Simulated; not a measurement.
**How the smallest direct gap on the k points sampled of fluorite CaF2 moves with the method**

No measured gap is given for comparison.

```csv
level (code),value (eV),cell (Å³/atom)
LDA,7.18,13.59
BLYP,7.65,13.59
PBE,7.55,13.59
RPBE,7.89,13.59
PBE-D4,7.49,13.73
rVV10,7.09,13.68
r²SCAN,8.21,13.59
r²SCAN-D4,8.33,13.33
B3LYP (VWN-RPA form),9.89,13.59
LC-ωPBE,15.21,13.71
Hartree–Fock,19.26,13.59
G0W0@PBEsol,11.34,13.59
```

At these levels the smallest gap is indirect and lower: LDA 6.92, BLYP 7.40, PBE 7.30, RPBE 7.63, PBE-D4 7.23, rVV10 6.83, r²SCAN 7.95, r²SCAN-D4 8.07, B3LYP (VWN-RPA form) 9.62, LC-ωPBE 14.91, Hartree–Fock 18.97, G0W0@PBEsol 11.07 eV. Computed values are for a static lattice.  Values are at the measured cell; PBE-D4 at the level's own relaxed cell; rVV10 at the level's own relaxed cell; r²SCAN-D4 at the level's own equilibrium cell; LC-ωPBE at the level's own equilibrium cell. Cutoffs and k meshes differ between the levels. The program's density-functional and Hartree–Fock values are scalar-relativistic unless marked +SOC, with PAW data made under PBE.

The program is an electronic-structure code.
